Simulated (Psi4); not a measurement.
**CF (SMILES [C]F) at UTPSS/6-311+G(d,p) (sweep point 3)**

Aim: the vertical ionisation energy of CF at UTPSS/6-311+G** (sweep point 3), from 2 runs. 

The results are computed with Psi4 1.11.

4 further runs of the same task are left out: 4 set aside as unsound or not needed.

### Step 1. Starting point

CF has 2 atoms, charge 0, and is taken as a doublet. As SMILES, `[C]F`. The shape is that of a PBE0-D4/def2-TZVP optimisation.

Bond lengths: C1–F2 1.268 Å.

### Step 2. The energy at UTPSS/6-311+G(d,p) (sweep point 3)

File cf.in:

```
memory 1600 mb

molecule geom {
  0 2
  C      0.00000000     0.00000000     0.00582036
  F      0.00000000     0.00000000     2.40244662
  units bohr
  symmetry c1
}

set {
  basis 6-311+G**
  reference uks
  puream true
  scf_type pk
  dft_radial_points 35
  dft_spherical_points 110
  maxiter 100
}

e_tot, wfn = energy('tpss', return_wfn=True)
```

On the command line:

```sh
$ psi4 cf.in cf.out -n 1
```

cf.out:

```text
[...]
  Running in c1 symmetry.
[...]
  Nuclear repulsion =   22.531673336500951
[...]
  Multiplicity = 2
[...]
  Nalpha       = 8
  Nbeta        = 7
[...]
    Number of basis functions: 44
[...]
   @UKS iter   1:  -137.80694863545239   -2.81863e-01   5.61784e-03 ADIIS/DIIS
[...]
   @UKS iter   8:  -137.83848543603577   -1.11335e-08   3.29445e-07 DIIS
[...]
   @S^2 Observed:                7.540463821E-01
[...]
    Orbital Energies [Eh]
    ---------------------
    Alpha Occupied:
       1A    -24.518297     2A    -10.131007     3A     -1.262780
       4A     -0.647382     5A     -0.501467     6A     -0.498757
       7A     -0.377186     8A     -0.179175
    Alpha Virtual:
       9A     -0.146396    10A      0.015949    11A      0.047464
      12A      0.056507    13A      0.062060    14A      0.193385
      15A      0.207129    16A      0.231914    17A      0.233597
      18A      0.319578    19A      0.492392    20A      0.509681
      21A      0.551435    22A      0.756789    23A      1.159513
      24A      1.171348    25A      1.175447    26A      1.214005
[...]
  @UKS Final Energy:  -137.83848543603577
   => Energetics <=
    Nuclear Repulsion Energy =             22.5316733365009512
    One-Electron Energy =                -234.0101919336299829
    Two-Electron Energy =                  89.3965543981134232
    DFT Exchange-Correlation Energy =     -15.7565212370201593
    Empirical Dispersion Energy =           0.0000000000000000
    VV10 Nonlocal Energy =                  0.0000000000000000
    Total Energy =                       -137.8384854360357679
[...]
 Multipole Moments:
 ------------------------------------------------------------------------------------
     Multipole            Electronic (a.u.)      Nuclear  (a.u.)        Total (a.u.)
 ------------------------------------------------------------------------------------
 L = 1.  Multiply by 2.5417464519 to convert [e a0] to [Debye]
 Dipole X            :          0.0000000            0.0000000            0.0000000
 Dipole Y            :          0.0000000            0.0000000            0.0000000
 Dipole Z            :          0.7959836           -0.4631463            0.3328373
 Magnitude           :                                                    0.3328373
[...]
```

Wall time 2.9 s (1 thread of Intel Xeon at 2.70GHz, shared host); peak memory 0.22 GiB.

### Step 3. The singlet cation, same level

File input.inp:

```
memory 1600 mb

molecule mol {
  1 1
  C      0.00000000     0.00000000     0.00582036
  F      0.00000000     0.00000000     2.40244662
  units au
  symmetry c1
}

set globals {
  basis                6-311+G**
  puream               true
  scf_type             pk
  dft_radial_points    35
  dft_spherical_points 110
}

e = energy('tpss')
print_variables()
```

On the command line:

```sh
$ psi4 input.inp input.out -n 1
```

input.out:

```text
[...]
  Running in c1 symmetry.
[...]
  Nuclear repulsion =   22.531673336500951
[...]
  Multiplicity = 1
[...]
  Nalpha       = 7
  Nbeta        = 7
[...]
    Number of basis functions: 44
[...]
   @RKS iter   1:  -137.47240747108916    5.26782e-02   2.77286e-03 DIIS/ADIIS
[...]
   @RKS iter   7:  -137.48037008640617   -4.20897e-09   8.26388e-07 DIIS
[...]
    Orbital Energies [Eh]
    ---------------------
    Doubly Occupied:
       1A    -24.941765     2A    -10.637595     3A     -1.663903
       4A     -1.034895     5A     -0.880990     6A     -0.880990
       7A     -0.766062
[...]
  @RKS Final Energy:  -137.48037008640617
   => Energetics <=
    Nuclear Repulsion Energy =             22.5316733365009512
    One-Electron Energy =                -227.9024847707716788
    Two-Electron Energy =                  83.2332265292885722
    DFT Exchange-Correlation Energy =     -15.3427851814239933
    Empirical Dispersion Energy =           0.0000000000000000
    VV10 Nonlocal Energy =                  0.0000000000000000
    Total Energy =                       -137.4803700864061682
[...]
 Multipole Moments:
 ------------------------------------------------------------------------------------
     Multipole            Electronic (a.u.)      Nuclear  (a.u.)        Total (a.u.)
 ------------------------------------------------------------------------------------
 L = 1.  Multiply by 2.5417464519 to convert [e a0] to [Debye]
 Dipole X            :          0.0000000            0.0000000            0.0000000
 Dipole Y            :          0.0000000            0.0000000            0.0000000
 Dipole Z            :         -0.1891045           -0.4631463           -0.6522508
 Magnitude           :                                                    0.6522508
[...]
```

Wall time 3.6 s (1 thread of Intel Xeon at 2.70GHz, shared host); peak memory 0.22 GiB.

### Step 4. What came out

At UTPSS/6-311+G** (sweep point 3):

```
                                          quantity          value
                          doublet CF: total energy  -137.83849 Eh
                         doublet CF: dipole moment         0.85 D
    doublet CF: HOMO energy (highest over α and β)       -4.88 eV
     doublet CF: LUMO energy (lowest over α and β)       -3.98 eV
                                  doublet CF: ⟨S²⟩          0.754
                      singlet cation: total energy  -137.48037 Eh
                       singlet cation: HOMO energy      -20.85 eV
                       singlet cation: LUMO energy      -14.62 eV
                     singlet cation: HOMO–LUMO gap        6.22 eV
vertical ionisation energy (to the singlet cation)       9.745 eV
```

**Reading.** Removing an electron at fixed nuclei costs 9.74 eV (225 kcal/mol). 
